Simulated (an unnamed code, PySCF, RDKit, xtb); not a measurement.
# Solving LiSH, step by step, part 2 of 2

Only the formula LiSH is given. Aim: find the structure of lowest free energy at 298.15 K, then its properties.

xtb, the unnamed code and PySCF; isolated molecules. The steps go on from the part before.

## (15) NMR shieldings (GIAO PBE0/pcSseg-1)

An in-house driver calls PySCF's response routines at GIAO PBE0/pcSseg-1; it has no typed input.

Log:

```text
coarse grid: 3320 points
cycle   1  E = -406.1181125227  dE = -6.734e-02  |g| = 3.375e-01  |ddm| = 1.249e+00
cycle   2  E = -406.1048206781  dE =  1.329e-02  |g| = 4.248e-01  |ddm| = 1.025e+00
cycle   3  E = -406.1621650920  dE = -5.734e-02  |g| = 1.876e-02  |ddm| = 5.403e-01
cycle   4  E = -406.1622342406  dE = -6.915e-05  |g| = 6.011e-03  |ddm| = 2.719e-02
cycle   5  E = -406.1622459587  dE = -1.172e-05  |g| = 1.512e-03  |ddm| = 8.875e-03
cycle   6  E = -406.1622467533  dE = -7.946e-07  |g| = 1.706e-04  |ddm| = 1.785e-03
final grid: 27968 points
cycle   7  E = -406.1662658129  dE = -2.252e-05  |g| = 2.340e-03  |ddm| = 1.208e-02
cycle   8  E = -406.1662658221  dE = -9.224e-09  |g| = 2.260e-03  |ddm| = 4.921e-03
cycle   9  E = -406.1662672118  dE = -1.390e-06  |g| = 1.574e-04  |ddm| = 2.800e-03
cycle  10  E = -406.1662672187  dE = -6.938e-09  |g| = 4.654e-05  |ddm| = 2.357e-04
cycle  11  E = -406.1662672194  dE = -6.278e-10  |g| = 5.028e-06  |ddm| = 5.078e-05
converged SCF energy = -406.1662672194

GIAO shielding tensors (ppm)
atom      isotropic    diamagn.    paramagn.     s11        s22        s33       span
  0 Li      86.955     100.068     -13.112     75.407     80.316    105.143     29.736
  1 S      802.384    1057.205    -254.821    765.382    775.573    866.197    100.815
  2 H       32.506      29.993       2.513     26.590     27.817     43.111     16.522
```

Isotropic shieldings, averaged over atoms that the bond graph makes equivalent (absolute, not shifts):

```tsv
atoms	shielding (ppm)
Li1	87.0
S2	802.4
H3	32.51
```

## (16) The cation at the same geometry (PBE0/def2-TZVPD)

Contents of input.yaml:

```yaml
basis:
  gaussian:
    orbitals: def2-TZVPD
crystal:
  periodic: [false, false, false]
  atoms:
    - {symbol: Li, position_ang: [-0.020883, 1.199959, 0.619558]}
    - {symbol: S, position_ang: [-1.289931, -0.077357, -0.540214]}
    - {symbol: H, position_ang: [-0.879766, 0.404128, -1.736114]}
total_charge: 1
magnetization:
  spin_polarized: true
  initial_magnetization: 1
hamiltonian:
  xc: pbe0
```

Command:

```
$ dft run input.yaml --threads 1 --pin off --max-ram 2610MiB --events-out events.jsonl --progress --plain --runs-dir runs
```

Log:

```text
Warning: RAYON_NUM_THREADS=1 ignored (pool sized by the plan → 1); use --threads N
[... 2 set-up lines as earlier in the session ...]
  parameter a = 0.25
  parameter kappa = 0.804
  parameter beta = 0.06672455060314922
  exchange = (1 - a)*pbe_x(kappa = kappa, mu = beta*pi^2/3) + a*exact_x
  correlation = pbe_c(beta = beta)
531 factors; their error is unknown
mean field evaluation 1: about -11042.9775 eV, gradient 2.1e1 eV
mean field evaluation 2: about -11044.2120 eV, gradient 1.6e1 eV
mean field evaluation 4: about -11045.1821 eV, gradient 4.8e-1 eV
mean field evaluation 8: about -11045.2113 eV, gradient 5.4e-2 eV
mean field evaluation 16: about -11044.7142 eV, gradient 4.6e0 eV
mean field -11045.21133239 eV, -405.9040297522 hartree, gradient 2.4e-5 eV, S^2 0.755394; 1 other end points of the search recorded, 0 dependent functions left out
reference -11045.21135746 eV, -405.9040306737 hartree; 10, 9 occupied and 62, 63 virtual orbitals, 531 factors
Total energy: -11045.21135746 eV, -405.9040306737 hartree
```

Wall time 1.6 s (1 thread of Arm Neoverse V2, shared host).

Difference from the parent: 8.11 eV.

## (17) The anion at the same geometry (PBE0/def2-TZVPD)

Contents of input.yaml:

```yaml
crystal:
  periodic: [false, false, false]
  atoms:
    - {symbol: Li, position_ang: [-0.020883, 1.199959, 0.619558]}
    - {symbol: S, position_ang: [-1.289931, -0.077357, -0.540214]}
    - {symbol: H, position_ang: [-0.879766, 0.404128, -1.736114]}
basis:
  gaussian: {orbitals: def2-TZVPD}
total_charge: -1
magnetization: {spin_polarized: true, initial_magnetization: 1}
hamiltonian: {xc: pbe0}
scf: {lower_state_search: off}
```

Command:

```
$ dft run input.yaml --threads 1 --pin off --max-ram 2610MiB --events-out events.jsonl --progress --plain --runs-dir runs
```

Log, cut to the lines that bear on the results:

```text
Warning: RAYON_NUM_THREADS=1 ignored (pool sized by the plan → 1); use --threads N
[... 2 set-up lines as earlier in the session ...]
[...]
531 factors; their error is unknown
[...]
mean field -11053.88952532 eV, -406.2229474601 hartree, gradient 4.4e-6 eV, S^2 0.750195; 0 other end points of the search recorded, 0 dependent functions left out
reference -11053.88956385 eV, -406.2229488761 hartree; 11, 10 occupied and 61, 62 virtual orbitals, 531 factors
Total energy: -11053.88956385 eV, -406.2229488761 hartree
Checks for a lower state left out: stability, starts, cluster_reference, orbital_swaps, neighbouring_geometries, increment
```

It took 0.84 s on 1 thread of Arm Neoverse V2, shared host.

Parent less the species with the added electron: 0.57 eV.

## (18) The triplet at the same geometry (PBE0/def2-TZVPD)

input.yaml: that of step 17 with these lines changed.

```diff
@@ -8,5 +8,3 @@
   gaussian: {orbitals: def2-TZVPD}
-total_charge: -1
-magnetization: {spin_polarized: true, initial_magnetization: 1}
+magnetization: {spin_polarized: true, initial_magnetization: 2}
 hamiltonian: {xc: pbe0}
-scf: {lower_state_search: off}
```

Command:

```
$ dft run input.yaml --threads 1 --pin off --max-ram 2610MiB --events-out events.jsonl --progress --plain --runs-dir runs
```

Log, cut to the lines that bear on the results:

```text
Warning: RAYON_NUM_THREADS=1 ignored (pool sized by the plan → 1); use --threads N
[... 7 set-up lines as earlier in the session ...]
531 factors; their error is unknown
mean field evaluation 1: about -11049.2330 eV, gradient 8.0e0 eV
mean field evaluation 2: about -11049.6095 eV, gradient 6.4e0 eV
mean field evaluation 4: about -11049.8380 eV, gradient 2.9e-1 eV
mean field evaluation 8: about -11049.8685 eV, gradient 7.2e-2 eV
mean field evaluation 16: about -11049.8686 eV, gradient 1.7e-4 eV
mean field -11049.86856186 eV, -406.0751797784 hartree, gradient 2.1e-5 eV, S^2 2.005237; 3 other end points of the search recorded, 0 dependent functions left out
reference -11049.86859501 eV, -406.0751809967 hartree; 11, 9 occupied and 61, 63 virtual orbitals, 531 factors
Total energy: -11049.86859501 eV, -406.0751809967 hartree
```

It took 2.5 s on 1 thread of Arm Neoverse V2, shared host.

It lies 3.45 eV above the singlet.

## (19) Stability of the closed-shell solution (PBE0/def2-SVP)

Contents of geometry.xyz:

```xyz
3
HLiS
Li    -0.020883     1.199959     0.619558
S     -1.289931    -0.077357    -0.540214
H     -0.879766     0.404128    -1.736114
```

Contents of run.py:

```python
from pyscf import gto, dft

system = gto.M(
    atom='geometry.xyz',
    basis='def2-svp',
    verbose=3,
    max_memory=1860,
)

mf = dft.RKS(system, xc='pbe0')
mf = mf.density_fit(auxbasis='def2-universal-jkfit')
mf.max_cycle = 100
mf.grids.level = 3
mf.kernel()
if not mf.converged:
    mf = mf.newton().run(mf.mo_coeff, mf.mo_occ)

e_tot = mf.e_tot
print('Final energy', e_tot)
mo_i, mo_e, stable_i, stable_e = mf.stability(internal=True, external=True, return_status=True)
print('stable: internal', stable_i, 'external', stable_e)
```

Command:

```
$ OMP_NUM_THREADS=1 python run.py
```

Log:

```text
converged SCF energy = -406.054375310934
Final energy -406.05437531093366
<class 'pyscf.df.df_jk.DFRKS'> wavefunction is stable in the internal stability analysis
<class 'pyscf.df.df_jk.DFRKS'> wavefunction is stable in the real -> complex stability analysis
<class 'pyscf.df.df_jk.DFRKS'> wavefunction is stable in the RHF/RKS -> UHF/UKS stability analysis
stable: internal True external True
```

## (20) Summary of results

What follows sums up all 2 parts.

| quantity | value |
| --- | --- |
| lowest structure found | [Li][SH], singlet, Cs |
| next finalist | [Li][SH], triplet, 72.2 kcal/mol higher in G |
| share at equilibrium, among the finalists | 100.0 % |
| funnel | 3 starts, 1 minima at GFN2-xTB, 2 screening runs, 2 relaxed, 2 ranked |
| harmonic wavenumbers, lowest and highest (PBE0-D3(BJ)/def2-SVP) | 409 and 2697 cm⁻¹ |
| rotational constants, same geometry | 9.539, 0.6378, 0.5978 cm⁻¹ |
| dipole moment (PBE0/def2-TZVPD) | 6.94 D |
| HOMO energy (PBE0/def2-TZVPD) | -5.69 eV |
| LUMO energy (PBE0/def2-TZVPD) | -1.37 eV |
| HOMO–LUMO gap (PBE0/def2-TZVPD) | 4.32 eV |
| lowest excitation (TD-CAM-B3LYP/def2-SVPD) | 3.34 eV (f = 0.031) |
| strongest of the states computed, same level | 5.19 eV (f = 0.085) |
| lowest triplet excitation, same level, Tamm-Dancoff | 3.29 eV |
| vertical ionisation energy | 8.11 eV |
| vertical electron affinity | 0.57 eV |
| vertical triplet less singlet | +3.45 eV |

**Reading.** The search ends on `[Li][SH]`. The search is not exhaustive (a finite list of starts, one conformer a finalist), so a lower isomer can't be ruled out.
